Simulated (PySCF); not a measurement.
Isomers of C5H11P. Method: TDDFT PBE0/def2-SVPD, vertical, gas phase, core orbitals frozen in the response in PySCF 2.14.0, density-fitted response routines. Geometries: GFN2-xTB; one conformer of each isolated species. Triplets are in the Tamm–Dancoff approximation. 'Strongest' means the level of largest summed f among the lowest 8 singlets; it needn't be the same kind of state in each.

Question: Rank by computed lowest singlet excitation energy, highest first.
A. `C=CPCCC`
B. `CCPC1CC1`
C. `C/C=C/P(C)C`
D. `CP(C)C1CC1`

Answer: D (6.34 eV), B (6.13 eV), A (5.54 eV), C (5.40 eV).

```tsv
SMILES	S1 (eV)	LUMO (eV)	f (S1)	strongest (eV)	T1 (eV)	gap (eV)	S1 mainly
CP(C)C1CC1	6.34	0.84	0.070	7.88	5.32	7.37	H→L (98%)
CCPC1CC1	6.13	0.58	0.060	6.13	5.17	7.20	H→L (96%)
C=CPCCC	5.54	-0.15	0.179	5.54	3.98	6.44	H→L (94%)
C/C=C/P(C)C	5.40	0.11	0.210	5.40	3.94	6.26	H→L (94%)
```

H and L stand for HOMO and LUMO.

Mean S1 by what the SMILES shows (count): single bonds only 6.23 eV (2); a double or triple bond but no aromatic ring 5.47 eV (2).

- `CP(C)C1CC1`: Löwdin shares by element: HOMO phosphorus 60%, carbon 30% or more; LUMO carbon 34% or more, phosphorus 10%, hydrogen 8% or more (atoms not listed hold the other 48%).
- `CCPC1CC1`: Löwdin shares by element: HOMO phosphorus 57%, carbon 29% or more; LUMO carbon 30% or more, phosphorus 20%, hydrogen 8% or more (atoms not listed hold the other 42%).
- `C=CPCCC`: Löwdin shares by element: HOMO phosphorus 48%, carbon 39% or more; LUMO carbon 64% or more, phosphorus 12%, hydrogen 6% or more (atoms not listed hold the other 18%).
- `C/C=C/P(C)C`: Löwdin shares by element: HOMO phosphorus 47%, carbon 35% or more (atoms not listed hold the other 18%); LUMO carbon 59% or more, phosphorus 13% (atoms not listed hold the other 28%).

Cost: 4 timed runs behind this (TDDFT PBE0/def2-SVPD; inputs of 17 atoms) took 32 to 33 s of wall time each, on one thread of Arm Neoverse V1 or Arm Neoverse V2. The hosts were shared, so the times are rough.
